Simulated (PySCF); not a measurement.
C2H7N, charge -1, doublet, at the geometry of the source list (a state made from the parent by changing its charge; the spin is typed, not shown lowest) (in this run its highest filled SCF level lies above zero, so its values depend strongly on the basis, on diffuse functions most of all). Base run: CCSD(T)/3-21G in PySCF.

The PySCF input:
```python
from pyscf import gto, scf, cc

mol = gto.Mole()
mol.atom = '''
    C     1.04930000    0.47290000   -0.01710000
    C    -0.08340000   -0.53590000   -0.15270000
    N    -1.36590000    0.14560000   -0.05470000
    H     2.01030000   -0.01720000   -0.14770000
    H     0.93970000    1.24960000   -0.76830000
    H     1.02580000    0.93820000    0.96610000
    H     0.04450000   -1.33070000    0.60370000
    H    -0.04180000   -1.00560000   -1.13970000
    H    -2.12890000   -0.51750000   -0.13890000
    H    -1.44980000    0.60060000    0.84920000
'''
mol.basis = '3-21g'
mol.charge = -1
mol.spin = 1
mol.verbose = 3
mol.build()

mf = scf.UHF(mol)
mf.kernel()

mycc = cc.CCSD(mf)
mycc.kernel()
et = mycc.ccsd_t()
print('E(CCSD(T)) = %.10f' % (mycc.e_tot + et))
```

The base run was repeated with changes; each row names its change, and settings that it needs were set with it.

```csv
change,ΔE vs base (kcal/mol),MP2 correlation (Eh),CC correlation without the perturbative part (Eh),basis functions,core-seconds (rough)
base,0.000,-0.31363,-0.34867,41,10
frozen = 3,3.03,-0.30856,-0.34393,41,5
density fitting = JK and correlation,0.081,-0.31348,-0.34865,41,10
method = mp2,27.74,-0.31363,-,41,0.5
cc.iterative_damping = 0.8,0.000,-0.31363,-0.34867,41,7
cc.level_shift = 0.2,0.000,-0.31363,-0.34867,41,10
cc.direct = True,0.000,-0.31363,-0.34867,41,20
frozen = 2,2.04,-0.31020,-0.34547,41,8
cc.diis_space = 3,0.000,-0.31363,-0.34867,41,10
cc.conv_tol = 1e-9,0.000,-0.31363,-0.34867,41,10
```

Open shells are given as the SCF converged; they aren't shown to be the lowest states, and a large step between rows can be another state.
